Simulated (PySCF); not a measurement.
Molecule: SMILES C/C=C/CNC, C₅H₁₁N.

Atoms are numbered as in `[CH3:1]/[CH:2]=[CH:3]/[CH2:4][NH:5][CH3:6]` (H(Xn): hydrogen on atom n).

Geometry PBE0-D3(BJ)/def2-SVP throughout; GIAO in PySCF 2.14, gas phase, one conformer, non-relativistic; equivalent atoms averaged; basis pcSseg-1.

For orientation, OPBE gives these absolute shieldings σ: C3 56.6, C2 58.1, C4 129.7, C1 163.4, H(C3) 24.98, H(C2) 25.66, H(C6) 28.71, H(C1) 29.45, H(N5) 31.58 ppm.

A run gave: C3 48.2, C2 49.4, C4 128.4, C1 163.2, H(C3) 25.02, H(C2) 25.67, H(C6) 28.79, H(C1) 29.51, H(N5) 31.81 ppm (absolute shieldings σ).

Which functional was used in that run?
A. BHandHLYP
B. PBE0
C. CAM-B3LYP
D. HF
E. PBE

Results:

B. C2 tells them apart best: PBE0 gives 49.4, BHandHLYP gives 47.3, HF gives 55.5, CAM-B3LYP gives 44.4, PBE gives 47.2 ppm.

Run times: 6 timed runs behind this (inputs of 17 atoms) needed 6.8 to 25 s of wall time each (median 22 s), on one thread (processor not recorded). For example: HF/pcSseg-1 NMR shielding, 6.8 s; PBE/pcSseg-1 NMR shielding, 25 s. This isn't a like-for-like benchmark.
